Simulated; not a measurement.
The input, for the program:

```yaml
crystal:
  periodic: [false, false, false]
  atoms:
    - {symbol: Si, position_ang: [0.000000, 0.000000, 0.000000]}
    - {symbol: Si, position_ang: [0.000000, 0.000000, 3.720000]}
basis:
  gaussian: {orbitals: cc-pVDZ}
magnetization: {spin_polarized: false}
correlation: {method: ccsdt, electrons: outside_noble_gas}
```

```sh
$ dft run in.yaml --threads 1 --pin off --events-out ev --progress --plain --max-ram 2393MiB
```

Output:

```
650 factors; integrals over basis functions are off by at most 9.6e-8 eV
mean field evaluation 1: about -15716.0968 eV, gradient 3.6e0 eV
mean field evaluation 2: about -15716.0985 eV, gradient 3.5e0 eV
mean field evaluation 4: about -15716.2274 eV, gradient 3.0e-1 eV
mean field evaluation 8: about -15716.2282 eV, gradient 4.3e-3 eV
mean field evaluation 16: about -15716.2282 eV, gradient 5.9e-6 eV
mean field evaluation 32: about -15717.0588 eV, gradient 2.3e-3 eV
mean field evaluation 64: about -15716.3742 eV, gradient 5.1e-1 eV
mean field evaluation 96: about -15715.7426 eV, gradient 8.3e0 eV
mean field evaluation 128: about -15717.0365 eV, gradient 1.8e-6 eV
mean field evaluation 160: about -15717.0456 eV, gradient 1.3e-1 eV
...
cycle  31  -7.68712500 eV  change   -3.0e-6 eV  update   3.4e-6
cycle  32  -7.68712941 eV  change   -4.4e-6 eV  update   2.6e-6
cycle  33  -7.68712848 eV  change    9.3e-7 eV  update   2.0e-6
cycle  34  -7.68712926 eV  change   -7.9e-7 eV  update   1.4e-6
cycle  35  -7.68712871 eV  change    5.5e-7 eV  update   9.3e-7
cycle  36  -7.68712965 eV  change   -9.4e-7 eV  update   5.4e-7
cycle  37  -7.68713140 eV  change   -1.8e-6 eV  update   4.5e-7
cycle  38  -7.68713300 eV  change   -1.6e-6 eV  update   3.6e-7
cycle  39  -7.68713288 eV  change    1.1e-7 eV  update   2.7e-7
cycle  40  -7.68713308 eV  change   -2.0e-7 eV  update   2.6e-7
WARN: these amplitudes may be one of several solutions (largest doubles amplitude 0.73, level shift 4.07 eV)
Total energy: -15723.91533337 eV, -577.8432304487 hartree
```

Ran on 1 thread of Arm Neoverse V1, shared host: 11 s wall, 0.19 GiB peak host memory.
